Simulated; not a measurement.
## A barrier at the coupled-cluster level

Start structure (CH₃NO₂, singlet), relaxed at PBE0-D4/def2-TZVP:

```
7
angstrom
H 1.3497 -1.2123 -0.2508
O 0.7510 -0.9408 0.4555
C -0.0147 0.0382 -0.0537
O -0.8874 0.4887 0.8551
N 0.1117 0.4428 -1.2365
H -0.7626 -0.0001 1.6766
H -0.5477 1.1835 -1.4461
```

The step: CH₃NO₂ ([NH][C]([OH])[OH]) → CH₃NO₂ ([NH2][C]([O])[OH]); bonds formed: H1–N5; bonds broken: H1–O2. Program: an electronic-structure code. Basis: def2-TZVPP and def2-QZVPP. Cores are frozen in the correlated methods. Extrapolation: Hartree–Fock as exp(−7.88 √X), correlation as X^−2.97. Energies below are by CCSD(T) at an estimated basis limit (MP2 extrapolated from triple and quadruple zeta, plus CCSD(T) − MP2 in triple zeta).

Task: What are the electronic barrier and the energy of the step, from the start structure to the end structure? (Judge from chemistry; the value comes from the calculation.)

Result: The calculation gives: Barrier 1.480 eV; step energy -0.789 eV (downhill); reverse barrier, their difference, 2.269 eV. Barrier and step energy count from the start structure, the reverse barrier from the end structure.

The saddle point: One imaginary mode of 1914i cm⁻¹.
```csv
pair,start (Å),saddle (Å),end (Å)
H1–N5,2.29,1.33,1.00
H1–O2,0.96,1.29,2.53
```

Zero-point energy (harmonic, PBE0-D4): ZPE is 1.405 eV at the start and 1.266 eV at the saddle, so the barrier goes from 1.480 to 1.341 eV.

First-order rate constant out of the start structure at 298 K by transition-state theory, with harmonic vibrational free energies alone and no tunnelling: ΔA‡ = 1.342 eV, so k = (kB T/h) exp(−ΔA‡/kB T) ≈ 10^-10 s⁻¹ (an order of magnitude at best: rotation, the number of equivalent paths and anharmonicity are left out).

No T1 diagnostic of these runs exceeds 0.016. The end structure is not quite a true minimum (one mode of 64i cm⁻¹).

Labels in which every atom is bracketed show which atoms are joined, not bond orders.

For scale, one of the runs: CCSD(T)/def2-TZVPP, 166 basis functions, launched by `dft run in.yaml --threads 2 --pin off --events-out ev --progress --plain --max-ram 4352MiB`. Time: 36 s of wall clock on 2 CPU threads of an Arm Neoverse V1; the host was shared. Peak host memory: 1.5 GiB.
